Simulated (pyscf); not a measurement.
# Atom transfer: HO–Ti(F)(F)–F + H atom (H•) → [HO–Ti(F)–F]• + hydrogen fluoride (HF)

Gas phase, doublet surface, charge 0. Bonds broken: Ti2–F3. Bonds formed: F3–H7. Single points on ωB97X-D3(BJ)/def2-SVP structures (PySCF, gas phase).

Transition state (Å):

```xyz
7

O     -0.2562     1.5735     0.8929
Ti    -0.7276    -0.0091     0.2906
F      0.6402    -0.8370    -0.6460
F     -1.7978     0.1114    -1.0944
F     -1.3617    -1.0654     1.5299
H     -0.1687     2.5073     0.6800
H      0.5784    -1.1697    -1.9030
```

One imaginary mode, 2342i cm⁻¹; descent along it reached the two sides named, in the forms told below.

| bond | change | reactant side (Å) | saddle | product side |
|---|---|---|---|---|
| Ti2–F3 | breaks | 1.737 | 1.853 | 2.111 |
| F3–H7 | forms | 3.3 | 1.302 | 1.028 |

Electronic energies relative to the separated reactants (eV):

```json
[
 {"level": "ωB97X-D3(BJ)/def2-TZVP", "barrier": "1.03", "reaction energy": "-0.29", "reverse barrier": "1.33"},
 {"level": "PBE/def2-TZVP", "barrier": "0.57", "reaction energy": "+0.16", "reverse barrier": "0.41"},
 {"level": "r²SCAN/def2-TZVP", "barrier": "0.61", "reaction energy": "+0.12", "reverse barrier": "0.50"},
 {"level": "B3LYP-D3(BJ)/def2-TZVP", "barrier": "0.63", "reaction energy": "-0.27", "reverse barrier": "0.90"},
 {"level": "PBE0-D3(BJ)/def2-TZVP", "barrier": "0.78", "reaction energy": "-0.22", "reverse barrier": "1.00"},
 {"level": "M06-2X/def2-TZVP", "barrier": "0.91", "reaction energy": "-0.67", "reverse barrier": "1.58"},
 {"level": "ωB97M-D3(BJ)/def2-TZVP", "barrier": "0.93", "reaction energy": "-0.41", "reverse barrier": "1.35"},
 {"level": "HF/def2-TZVP", "barrier": "1.71", "reaction energy": "-1.12", "reverse barrier": "2.83"}
]
```

With ωB97M-D3(BJ)/def2-TZVP energies and thermal terms (ideal gas, 1 atm, RRHO with modes under 100 cm⁻¹ raised to 100, one conformer, R ln 2 for rigid chiral ones), in eV:

```csv
T (K),ΔH‡,ΔG‡,ΔH,ΔG
298,0.93,1.23,-0.24,-0.36
600,0.91,1.55,-0.28,-0.47
900,0.90,1.87,-0.32,-0.56
1200,0.88,2.20,-0.37,-0.63
```

On the product side the descent ends in an adduct with a F–Ti contact, 0.54 eV under the separated species and 1.87 eV under the saddle at ωB97X-D3(BJ)/def2-TZVP. What is counted as broken (F–Ti) persists as a longer contact in the product adduct; parting that adduct is a step of its own. This is the saddle that the search found; another between the same sides may lie lower. The angle at the transferred F is 125°: a bent saddle. Open-shell species with a d-block atom are single-reference here; other states, and whether the spin sits on metal or ligand, were not checked.
